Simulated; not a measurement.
Pulling on the B1–H2 bond in BH3 (SMILES B) (multiplicity 1 held, fragments rigid). Energies count from the point at 1.189 Å.
Geometry at that point (charge 0, multiplicity 1):
```xyz
4

B      0.000     0.000     0.000
H     -0.127     1.183    -0.001
H     -0.960    -0.702    -0.015
H      1.088    -0.481     0.016
```

Unrestricted levels (U-) break spin symmetry where that is lower. Active spaces are followed from a long bond inwards. Levels need not reach the same state.

Correlated levels freeze the cores.

Run with an electronic-structure code (Gaussian basis) for Hartree–Fock, density functionals and correlated methods. Each number belongs to the level named beside it.

What is the computed energy at R = 3.806 Å (U-r2SCAN/cc-pVTZ)?

106.0 kcal/mol

What energy at R = 3.806 Å does FIC-MRCISD+Q on CASSCF(2,2)/cc-pVTZ give?

109.5 kcal/mol

Doubts at one or more of the structures used: a spin-contaminated determinant (U-r2SCAN/cc-pVTZ).

The program is an electronic-structure code.
